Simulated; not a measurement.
# Cl2: interaction energy of a dimer with the counterpoise correction from a Python script

How strongly do two molecules of Cl2 bind, and how much of that is basis error? A script is to give the interaction energy of a dimer with the counterpoise correction; the system is Cl2.

Program: an electronic-structure code, driven from Python. Level of theory: MP2/def2-SVP. These are calculated values, not measurements.

### 1 The structure

Bond lengths: Cl1–Cl2 2.016 Å.

The script holds or builds the structure itself.

### 2 The code

Contents of run_dimer.py:

```python
from dataclasses import dataclass

import dft as az


@dataclass
class Options:
    basis_set: str = "def2-SVP"
    method: str = "mp2"


opts = Options()

FIRST = [
    ("Cl", (0.8599, -0.2863, 0.4409)),
    ("Cl", (-0.8599, 0.2863, -0.4409)),
]
SECOND = [
    ("Cl", (-0.57, -4.8321, 0.2692)),
    ("Cl", (0.8199, -3.4302, 0.6764)),
]

def energy(atoms, ghosts=()):
    molecule = az.Crystal.molecule()
    for symbol, xyz in atoms:
        molecule = molecule.atom(symbol, xyz)
    calc = (
        molecule.calculation()
        .basis(gaussian=opts.basis_set)
        .correlation(opts.method)
    )
    deck = calc.input()
    if ghosts:
        deck = deck.set(az.key.basis.gaussian.ghost_atoms, [{"symbol": s, "position_ang": list(xyz)} for s, xyz in ghosts])
    return az.Session.from_dict(deck).plan().execute().report["free_energy_ev"]

both = energy(FIRST + SECOND)
alone = energy(FIRST) + energy(SECOND)
ghosted = energy(FIRST, SECOND) + energy(SECOND, FIRST)
print(f"dimer {both:.6f} eV")
print(f"interaction, uncorrected   {23.060548 * (both - alone):8.3f} kcal/mol")
print(f"interaction, counterpoise  {23.060548 * (both - ghosted):8.3f} kcal/mol")
print(f"basis-set superposition    {23.060548 * (alone - ghosted):8.3f} kcal/mol")
```

### 3 What the engine is handed

The engine receives this input (first run):

```yaml
crystal:
  periodic: [false, false, false]
  atoms:
    - { symbol: Cl, position_ang: [0.8599, -0.2863, 0.4409] }
    - { symbol: Cl, position_ang: [-0.8599, 0.2863, -0.4409] }
    - { symbol: Cl, position_ang: [-0.57, -4.8321, 0.2692] }
    - { symbol: Cl, position_ang: [0.8199, -3.4302, 0.6764] }
basis:
  gaussian:
    orbitals: def2-SVP
correlation:
  method: mp2
```

### 4 Running it

On the command line:

```
$ python run_dimer.py
```

The program printed:

```text
dimer -50010.456187 eV
interaction, uncorrected      1.299 kcal/mol
interaction, counterpoise     2.648 kcal/mol
basis-set superposition       1.349 kcal/mol
```

It took 2.4 s on 1 thread of Intel Xeon Platinum 8488C (Sapphire Rapids), shared host; peak memory 0.18 GiB.

### 5 What changed from run to run

The engine's inputs for some of the other runs:

Run 2, against run 1:

```diff
@@ -6,2 +5,0 @@
-    - { symbol: Cl, position_ang: [-0.57, -4.8321, 0.2692] }
-    - { symbol: Cl, position_ang: [0.8199, -3.4302, 0.6764] }
```

Run 3, against run 1:

```diff
@@ -4,2 +3,0 @@
-    - { symbol: Cl, position_ang: [0.8599, -0.2863, 0.4409] }
-    - { symbol: Cl, position_ang: [-0.8599, 0.2863, -0.4409] }
```

Run 4, against run 1:

```diff
@@ -6,2 +5,0 @@
-    - { symbol: Cl, position_ang: [-0.57, -4.8321, 0.2692] }
-    - { symbol: Cl, position_ang: [0.8199, -3.4302, 0.6764] }
@@ -10,0 +9,3 @@
+    ghost_atoms:
+      - { symbol: Cl, position_ang: [-0.57, -4.8321, 0.2692] }
+      - { symbol: Cl, position_ang: [0.8199, -3.4302, 0.6764] }
```

Lines on the test bed's own set-up are left out of the output.

### 6 Run by run

One row for each of the 5 runs:

```tsv
run	system	ghost atoms	energy (eV)	iterations in all	CPU time (s)
1	Cl4	not set	-50010.4562	19	0.94
2	Cl2	not set	-25005.2563	13	0.1
3	Cl2	not set	-25005.2562	13	0.1
4	Cl2	a list of 2	-25005.2876	12	0.3
5	Cl2	a list of 2	-25005.2835	12	0.41
```

Totals carry meaning only in balanced differences at one level of theory.

### 7 Outcome

```
                        quantity           value
 interaction energy, uncorrected  1.299 kcal/mol
interaction energy, counterpoise  2.648 kcal/mol
                   runs compared               5
```

What this shows: The pair is unbound at this geometry and level. Uncorrected it is 1.299 kcal/mol, with the counterpoise correction 2.648 kcal/mol; the difference, 1.35 kcal/mol, is the superposition error. The pose is repulsive. The dimer is a generated trial pose of unrelaxed monomers, not a minimum, so the figure is no binding energy, and the basis set is small.
